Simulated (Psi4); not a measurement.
# SiNH4F (SMILES N[SiH2]F): MN15/def2-SVPD (sweep point 2)

What is the vertical singlet–triplet gap of SiNH4F at MN15/def2-SVPD (sweep point 2)? 

The results are computed with Psi4 1.11.

### 1 The molecule

SiNH4F: 7 atoms, total charge 0, spin state singlet. As SMILES, `N[SiH2]F`. Geometry: relaxed at PBE0-D4/def2-TZVP. This is one conformer, not always the lowest.

Bond lengths: N1–Si2 1.696 Å, Si2–F3 1.605 Å, N1–H4 1.006 Å, N1–H5 1.006 Å, Si2–H6 1.479 Å, Si2–H7 1.479 Å. Angles: N1–Si2–F3 114.6°, N1–Si2–H6 108.3°, N1–Si2–H7 108.3°, F3–Si2–H6 105.8°, F3–Si2–H7 105.8°, Si2–N1–H4 122.0°, Si2–N1–H5 122.0°, H6–Si2–H7 114.0°, H4–N1–H5 111.8°.

### 2 The energy at MN15/def2-SVPD (sweep point 2)

The input, calc.inp:

```
memory 1600 MB

molecule {
  0 1
  N     -0.761500     0.339000    -0.625200
  Si     0.531100    -0.115700     0.373400
  F      0.515100    -1.653900     0.829800
  H     -0.786600     0.105100    -1.603600
  H     -1.682200     0.513500    -0.258400
  H      0.455900     0.676200     1.620700
  H      1.789400     0.068000    -0.382300
  symmetry c1
}

set basis def2-SVPD
set puream true
set scf_type pk
set dft_radial_points 99
set dft_spherical_points 590

E = energy("mn15")
```

Run with:

```console
$ psi4 calc.inp calc.out -n 1
```

calc.out:

```text
[...]
  Running in c1 symmetry.
[...]
  Nuclear repulsion =  118.587946664010346
[...]
  Multiplicity = 1
[...]
  Nalpha       = 17
  Nbeta        = 17
[...]
    Number of basis functions: 99
[...]
   @RKS iter   1:  -445.86474943636506   -2.78910e-01   7.55279e-03 DIIS/ADIIS
[...]
   @RKS iter   8:  -446.09021426778094   -1.96637e-08   2.51361e-07 DIIS
[...]
    Orbital Energies [Eh]
    ---------------------
    Doubly Occupied:
       1A    -65.313204     2A    -24.266876     3A    -14.098600
       4A     -5.208480     5A     -3.735017     6A     -3.732111
       7A     -3.731302     8A     -1.195070     9A     -0.900180
      10A     -0.601386    11A     -0.553407    12A     -0.518308
      13A     -0.497030    14A     -0.493038    15A     -0.419027
      16A     -0.370237    17A     -0.335476
[...]
  @RKS Final Energy:  -446.09021426778094
   => Energetics <=
    Nuclear Repulsion Energy =            118.5879466640103459
    One-Electron Energy =                -852.8145564693313645
    Two-Electron Energy =                 310.7524510360729550
    DFT Exchange-Correlation Energy =     -22.6160554985328694
    Empirical Dispersion Energy =           0.0000000000000000
    VV10 Nonlocal Energy =                  0.0000000000000000
    Total Energy =                       -446.0902142677809366
[...]
 Multipole Moments:
 ------------------------------------------------------------------------------------
     Multipole            Electronic (a.u.)      Nuclear  (a.u.)        Total (a.u.)
 ------------------------------------------------------------------------------------
 L = 1.  Multiply by 2.5417464519 to convert [e a0] to [Debye]
 Dipole X            :          0.7914865           -1.2795139           -0.4880273
 Dipole Y            :         -3.6559026            4.0745897            0.4186871
 Dipole Z            :          1.6366847           -2.0888265           -0.4521418
 Magnitude           :                                                    0.7860673
[...]
```

Run time: 17 s. Hardware: 1 thread of AMD EPYC 9R45 (Zen 5), shared host; peak memory 0.77 GiB.

### 3 The triplet

The input, input.in:

```
memory 1.6 GB

molecule mol {
  0 3
  N     -0.761500     0.339000    -0.625200
  Si     0.531100    -0.115700     0.373400
  F      0.515100    -1.653900     0.829800
  H     -0.786600     0.105100    -1.603600
  H     -1.682200     0.513500    -0.258400
  H      0.455900     0.676200     1.620700
  H      1.789400     0.068000    -0.382300
  symmetry c1
}

set reference uks
set puream true
set scf_type pk
set dft_radial_points 99
set dft_spherical_points 590
set maxiter 150

result, w = energy("mn15/def2-SVPD", return_wfn=True)
```

Run with:

```console
$ psi4 -i input.in -o input.out -n 1
```

input.out:

```text
[...]
  Running in c1 symmetry.
[...]
  Nuclear repulsion =  118.587946664010346
[...]
  Multiplicity = 3
[...]
  Nalpha       = 18
  Nbeta        = 16
[...]
    Number of basis functions: 99
[...]
   @UKS iter   1:  -445.50422616452903    8.16133e-02   8.05305e-03 DIIS/ADIIS
[...]
   @UKS iter  14:  -445.83273221443517   -2.73142e-07   7.90161e-07 DIIS
[...]
   @S^2 Observed:                2.002276595E+00
[...]
    Orbital Energies [Eh]
    ---------------------
    Alpha Occupied:
       1A    -65.354282     2A    -24.298456     3A    -14.254826
       4A     -5.250893     5A     -3.778024     6A     -3.775128
       7A     -3.771970     8A     -1.225281     9A     -1.052492
      10A     -0.683594    11A     -0.677213    12A     -0.583331
      13A     -0.544912    14A     -0.522003    15A     -0.496647
      16A     -0.462998    17A     -0.396483    18A     -0.100942
    Alpha Virtual:
      19A      0.018124    20A      0.048676    21A      0.054377
      22A      0.060804    23A      0.067779    24A      0.114140
      25A      0.124617    26A      0.141676    27A      0.158496
[...]
  @UKS Final Energy:  -445.83273221443517
   => Energetics <=
    Nuclear Repulsion Energy =            118.5879466640103459
    One-Electron Energy =                -850.6036314320738256
    Two-Electron Energy =                 308.7171494014077666
    DFT Exchange-Correlation Energy =     -22.5341968477794481
    Empirical Dispersion Energy =           0.0000000000000000
    VV10 Nonlocal Energy =                  0.0000000000000000
    Total Energy =                       -445.8327322144351683
[...]
 Multipole Moments:
 ------------------------------------------------------------------------------------
     Multipole            Electronic (a.u.)      Nuclear  (a.u.)        Total (a.u.)
 ------------------------------------------------------------------------------------
 L = 1.  Multiply by 2.5417464519 to convert [e a0] to [Debye]
 Dipole X            :          1.2206456           -1.2795139           -0.0588683
 Dipole Y            :         -3.4262770            4.0745897            0.6483127
 Dipole Z            :          1.8526283           -2.0888265           -0.2361982
 Magnitude           :                                                    0.6925059
[...]
```

Wall time 47 s (1 thread of AMD EPYC 9R45 (Zen 5), shared host); peak memory 0.77 GiB.

### 4 Summary of results

Level: MN15/def2-SVPD (sweep point 2).

| quantity | value |
| --- | --- |
| singlet: total energy | -446.09021 Eh |
| singlet: dipole moment | 2.00 D |
| singlet: HOMO energy | -9.13 eV |
| singlet: LUMO energy | 1.15 eV |
| singlet: HOMO–LUMO gap | 10.28 eV |
| triplet: total energy | -445.83273 Eh |
| triplet: dipole moment | 1.76 D |
| triplet: HOMO energy (highest over α and β) | -2.75 eV |
| triplet: ⟨S²⟩ | 2.002 |
| vertical energy of the triplet above the singlet | 7.006 eV |

What this shows: At this shape the triplet lies 7.01 eV (162 kcal/mol) above the singlet.
